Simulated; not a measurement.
This script for a rigid scan of one bond length of CF2, SMILES F[C]F with the program's Python interface holds a mistake.

Script `scan_cf2.py`:
```python
import logging
import sys

import dft as az
import numpy as np

logging.basicConfig(stream=sys.stdout, format="%(name)s: %(message)s")
log = logging.getLogger("cf2")
log.setLevel(logging.INFO)


def main() -> None:
    molecule = (
        az.Crystal.molecule()
        .atom("F", [0.39694, 1.0328, 0.33277])
        .atom("C", [0.32682, -0.27218, 0.14973])
        .atom("F", [-0.72376, -0.76062, -0.4825])
    )

    symbols = [site.symbol for site in molecule.cartesian_sites]
    start = np.array([site.position_ang for site in molecule.cartesian_sites])
    axis = (start[2] - start[1]) / np.linalg.norm(start[2] - start[1])
    moving = [2]
    lengths, energies = [1.12, 1.21, 1.32, 1.45, 1.65, 1.98, 2.38, 2.9], []
    for length in lengths:
        xyz = start.copy()
        xyz[moving] += (length - np.linalg.norm(start[2] - start[1])) * axis
        point = az.Crystal.molecule()
        for symbol, xyz in zip(symbols, xyz):
            point = point.atom(symbol, xyz.tolist())
        job = (
            point
            .basis(gaussian="cc-pVDZ")
            .functional("r2scan0")
            .spin("collinear")
        )
        r = job.run().report
        energies.append(r["free_energy_ev"])
        log.info(f"r = {length:6.3f} A  E = {energies[-1]:.5f} eV  <S^2> = {abs(r['mean_field']['state']['spin_squared']):.3f}")

    print("energy above the lowest point (eV):", [round(e - min(energies), 3) for e in energies])


if __name__ == "__main__":
    main()
```

```console
$ python scan_cf2.py
Traceback (most recent call last):
  File "scan_cf2.py", line 45, in <module>
    main()
    ~~~~^^
  File "scan_cf2.py", line 33, in main
    .basis(gaussian="cc-pVDZ")
     ^^^^^
AttributeError: 'Crystal' object has no attribute 'basis'
$ echo $?
1
```

Why does it end like this?

The fault: settings are called on the crystal, without .calculation(). The change:

```diff
--- before
+++ after
@@ -31,3 +31,3 @@
         job = (
-            point
+            point.calculation()
             .basis(gaussian="cc-pVDZ")
```

With that change:

Running `python scan_cf2.py` prints:
```text
cf2: r =  1.120 A  E = -6463.33291 eV  <S^2> = 0.000
cf2: r =  1.210 A  E = -6464.09190 eV  <S^2> = 0.032
cf2: r =  1.320 A  E = -6464.22757 eV  <S^2> = 0.107
cf2: r =  1.450 A  E = -6463.86134 eV  <S^2> = 0.122
cf2: r =  1.650 A  E = -6462.94051 eV  <S^2> = 0.066
cf2: r =  1.980 A  E = -6461.38183 eV  <S^2> = 0.070
cf2: r =  2.380 A  E = -6460.36638 eV  <S^2> = 0.640
cf2: r =  2.900 A  E = -6459.86218 eV  <S^2> = 0.860
energy above the lowest point (eV): [0.895, 0.136, 0.0, 0.366, 1.287, 2.846, 3.861, 4.365]
```

Notes:
- Total energies depend on the basis set; only differences at equal settings carry meaning.
- The rest of the molecule is held rigid at a force-field or estimated start geometry, and the basis set is modest; single-reference methods fail as a bond breaks.
- The expectation value of S² is noticeably off S(S+1) in at least one run, so that state is spin-contaminated.
- Finished in 45 s on 1 thread of Arm Neoverse V2 (shared host), peak memory 0.2 GiB.

(Lines on the test bed's own set-up are left out of the output.)
